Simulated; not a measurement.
Two structures of C₂H₄Cl₂, closed shell, reached by relaxing down either side of one saddle point (PBE0-D4/def2-TZVP). Energies are electronic, without zero-point energy. Basis: def2-TZVPP and def2-QZVPP; cores frozen in the correlated methods. Extrapolation: Hartree–Fock as exp(−7.88 √X), correlation as X^−2.97. First:

C1  (-0.294, -2.235, -0.085)
Cl2  (1.348, -2.404, 0.350)
Cl3  (-0.422, -2.083, -1.781)
H4  (-0.699, 0.487, 0.660)
C5  (-0.126, 1.344, 0.303)
H6  (0.655, 1.006, -0.378)
H7  (0.330, 1.854, 1.151)
H8  (-0.791, 2.031, -0.220)
(Å)

Second:

C1  (-0.203, -0.650, 0.072)
Cl2  (1.171, -1.583, 0.706)
Cl3  (-0.673, -1.255, -1.531)
H4  (-1.040, -0.863, 0.731)
C5  (0.127, 0.816, 0.015)
H6  (0.970, 0.990, -0.654)
H7  (0.386, 1.173, 1.013)
H8  (-0.738, 1.372, -0.351)
(Å)

Q: Which bonds change from the first to the second?

A: CCl₂ + CH₄ → C₂H₄Cl₂ (CC(Cl)Cl); bonds formed: C1–H4, C1–C5; bonds broken: H4–C5.

Q: Give the saddle point's structure and its height above each. (An estimate is asked for; the value comes from the calculation.)

A: The calculation gives: 83.4 kJ/mol above the first and 385.5 kJ/mol above the second (CCSD(T) at an estimated basis limit (MP2 extrapolated from triple and quadruple zeta, plus CCSD(T) − MP2 in triple zeta)).
| atom | x (Å) | y (Å) | z (Å) |
| --- | --- | --- | --- |
| C1 | -0.3238 | -1.2357 | 0.0864 |
| Cl2 | 1.2610 | -1.7217 | 0.5867 |
| Cl3 | -0.5592 | -1.3992 | -1.6212 |
| H4 | -0.6728 | -0.1725 | 0.5292 |
| C5 | 0.0026 | 0.9431 | 0.1357 |
| H6 | 0.8247 | 0.8286 | -0.5587 |
| H7 | 0.3135 | 1.2759 | 1.1242 |
| H8 | -0.8460 | 1.4814 | -0.2822 |

The T1 diagnostic stays at or below 0.018. The restricted Hartree–Fock reference is unstable towards an unrestricted one at one or more of these structures. The start structure is not quite a true minimum (one mode of 36i cm⁻¹).

For scale, one of the runs: CCSD(T)/def2-TZVPP, 202 basis functions, launched by `dft run in.yaml --threads 4 --pin off --events-out ev --progress --plain --max-ram 9574MiB`. Hardware: 4 CPU threads of an AMD EPYC 9B45, shared host. Wall time 14 s; peak host memory 2.5 GiB.
